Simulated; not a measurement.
Input (B3LYP-D3(BJ)/def2-TZVP):

Input:
```yaml
crystal:
  periodic: [false, false, false]
  atoms:
    - {symbol: N, position_ang: [-0.02699966, 0.15274597, -1.17841921]}
    - {symbol: N, position_ang: [0.06098592, -0.33245251, -0.09505232]}
    - {symbol: O, position_ang: [-0.02973799, 0.15724322, 1.11428760]}
basis:
  gaussian:
    orbitals: def2-TZVP
hamiltonian:
  xc: b3lyp
  dispersion: d3bj
total_charge: -1
magnetization: {spin_polarized: true, initial_magnetization: 1}
phonons: {temperatures: {t_min: 298.15, t_max: 298.15, t_step: 100}}
```

Output:

```
Functional definition: B3LYP
integrals: 0.01 GiB planned
461 factors; their error is unknown
mean field: 0.24 GiB planned
mean field evaluation 1: about -5023.8478 eV, gradient 2.8e1 eV
mean field evaluation 2: about -5007.1013 eV, gradient 7.1e1 eV
mean field evaluation 4: about -5026.6482 eV, gradient 7.4e0 eV
mean field evaluation 8: about -5026.8410 eV, gradient 1.4e-1 eV
mean field evaluation 16: about -5026.8572 eV, gradient 4.9e-4 eV
mean field -5026.85721776 eV, -184.7335954264 hartree, gradient 3.0e-5 eV, S^2 0.755061; 0 other end points of the search recorded, 0 dependent functions left out
the calculation of the forces begins
reference -5026.85735546 eV, -184.7336004868 hartree; 12, 11 occupied and 81, 82 virtual orbitals, 461 factors
these checks for a lower state are left out or cut short: stability, starts, cluster_reference, orbital_swaps, neighbouring_geometries, increment
integrals: 0.01 GiB planned
461 factors; their error is unknown
mean field: 0.24 GiB planned
mean field -5026.85717031 eV, -184.7335936828 hartree, gradient 2.5e-6 eV, S^2 0.755046; 0 other end points of the search recorded, 0 dependent functions left out
the calculation of the forces begins
reference -5026.85730799 eV, -184.7335987423 hartree; 12, 11 occupied and 81, 82 virtual orbitals, 461 factors
these checks for a lower state are left out or cut short: stability, starts, cluster_reference, orbital_swaps, neighbouring_geometries, increment
integrals: 0.01 GiB planned
461 factors; their error is unknown
mean field: 0.24 GiB planned
mean field evaluation 32: about -5026.8571 eV, gradient 1.8e-1 eV
mean field -5026.85716546 eV, -184.7335935046 hartree, gradient 2.7e-6 eV, S^2 0.755077; 0 other end points of the search recorded, 0 dependent functions left out
the calculation of the forces begins
reference -5026.85730319 eV, -184.7335985658 hartree; 12, 11 occupied and 81, 82 virtual orbitals, 461 factors
these checks for a lower state are left out or cut short: stability, starts, cluster_reference, orbital_swaps, neighbouring_geometries, increment
integrals: 0.01 GiB planned
461 factors; their error is unknown
mean field: 0.24 GiB planned
mean field -5026.85711390 eV, -184.7335916096 hartree, gradient 2.6e-6 eV, S^2 0.755075; 0 other end points of the search recorded, 0 dependent functions left out
the calculation of the forces begins
reference -5026.85725165 eV, -184.7335966718 hartree; 12, 11 occupied and 81, 82 virtual orbitals, 461 factors
these checks for a lower state are left out or cut short: stability, starts, cluster_reference, orbital_swaps, neighbouring_geometries, increment
integrals: 0.01 GiB planned
461 factors; their error is unknown
mean field: 0.24 GiB planned
mean field -5026.85710850 eV, -184.7335914114 hartree, gradient 2.6e-6 eV, S^2 0.755048; 0 other end points of the search recorded, 0 dependent functions left out
the calculation of the forces begins
reference -5026.85724616 eV, -184.7335964700 hartree; 12, 11 occupied and 81, 82 virtual orbitals, 461 factors
these checks for a lower state are left out or cut short: stability, starts, cluster_reference, orbital_swaps, neighbouring_geometries, increment
integrals: 0.01 GiB planned
461 factors; their error is unknown
mean field: 0.24 GiB planned
mean field -5026.85711620 eV, -184.7335916940 hartree, gradient 2.8e-6 eV, S^2 0.755096; 0 other end points of the search recorded, 0 dependent functions left out
the calculation of the forces begins
reference -5026.85725391 eV, -184.7335967550 hartree; 12, 11 occupied and 81, 82 virtual orbitals, 461 factors
these checks for a lower state are left out or cut short: stability, starts, cluster_reference, orbital_swaps, neighbouring_geometries, increment
integrals: 0.01 GiB planned
461 factors; their error is unknown
mean field: 0.24 GiB planned
mean field evaluation 64: about -5026.8571 eV, gradient 1.8e-1 eV
mean field -5026.85712140 eV, -184.7335918852 hartree, gradient 2.4e-6 eV, S^2 0.755027; 0 other end points of the search recorded, 0 dependent functions left out
the calculation of the forces begins
reference -5026.85725908 eV, -184.7335969450 hartree; 12, 11 occupied and 81, 82 virtual orbitals, 461 factors
these checks for a lower state are left out or cut short: stability, starts, cluster_reference, orbital_swaps, neighbouring_geometries, increment
integrals: 0.01 GiB planned
461 factors; their error is unknown
mean field: 0.24 GiB planned
mean field -5026.85710972 eV, -184.7335914559 hartree, gradient 2.6e-6 eV, S^2 0.755070; 0 other end points of the search recorded, 0 dependent functions left out
the calculation of the forces begins
reference -5026.85724736 eV, -184.7335965144 hartree; 12, 11 occupied and 81, 82 virtual orbitals, 461 factors
these checks for a lower state are left out or cut short: stability, starts, cluster_reference, orbital_swaps, neighbouring_geometries, increment
integrals: 0.01 GiB planned
461 factors; their error is unknown
mean field: 0.24 GiB planned
mean field -5026.85710332 eV, -184.7335912210 hartree, gradient 2.7e-6 eV, S^2 0.755053; 0 other end points of the search recorded, 0 dependent functions left out
the calculation of the forces begins
reference -5026.85724108 eV, -184.7335962833 hartree; 12, 11 occupied and 81, 82 virtual orbitals, 461 factors
these checks for a lower state are left out or cut short: stability, starts, cluster_reference, orbital_swaps, neighbouring_geometries, increment
integrals: 0.01 GiB planned
461 factors; their error is unknown
mean field: 0.25 GiB planned
mean field -5026.85719635 eV, -184.7335946395 hartree, gradient 2.5e-6 eV, S^2 0.755042; 0 other end points of the search recorded, 0 dependent functions left out
the calculation of the forces begins
reference -5026.85733405 eV, -184.7335997002 hartree; 12, 11 occupied and 81, 82 virtual orbitals, 461 factors
these checks for a lower state are left out or cut short: stability, starts, cluster_reference, orbital_swaps, neighbouring_geometries, increment
integrals: 0.01 GiB planned
461 factors; their error is unknown
mean field: 0.24 GiB planned
mean field evaluation 96: about -5026.8571 eV, gradient 1.8e-1 eV
mean field -5026.85719581 eV, -184.7335946199 hartree, gradient 2.6e-6 eV, S^2 0.755080; 0 other end points of the search recorded, 0 dependent functions left out
the calculation of the forces begins
reference -5026.85733350 eV, -184.7335996800 hartree; 12, 11 occupied and 81, 82 virtual orbitals, 461 factors
these checks for a lower state are left out or cut short: stability, starts, cluster_reference, orbital_swaps, neighbouring_geometries, increment
integrals: 0.01 GiB planned
461 factors; their error is unknown
mean field: 0.24 GiB planned
mean field -5026.85716521 eV, -184.7335934954 hartree, gradient 2.6e-6 eV, S^2 0.755039; 0 other end points of the search recorded, 0 dependent functions left out
the calculation of the forces begins
reference -5026.85730292 eV, -184.7335985559 hartree; 12, 11 occupied and 81, 82 virtual orbitals, 461 factors
these checks for a lower state are left out or cut short: stability, starts, cluster_reference, orbital_swaps, neighbouring_geometries, increment
integrals: 0.01 GiB planned
461 factors; their error is unknown
mean field: 0.24 GiB planned
mean field -5026.85717691 eV, -184.7335939252 hartree, gradient 2.6e-6 eV, S^2 0.755084; 0 other end points of the search recorded, 0 dependent functions left out
the calculation of the forces begins
reference -5026.85731460 eV, -184.7335989854 hartree; 12, 11 occupied and 81, 82 virtual orbitals, 461 factors
Total energy: -5026.90608591 eV, -184.7353912979 hartree
Atom 0 at    -0.027000     0.152746    -1.178419 Å, force     0.000181    -0.000994     0.001647 eV/Å
Atom 1 at     0.060986    -0.332453    -0.095052 Å, force    -0.000207     0.001136    -0.001861 eV/Å
Atom 2 at    -0.029738     0.157243     1.114288 Å, force     0.000026    -0.000143     0.000214 eV/Å
Dipole moment:     0.015513    -0.084719     0.008881 e Å
Vibrations: 654.73 997.01 1683.54 cm⁻¹, zero-point energy 0.206761 eV
```
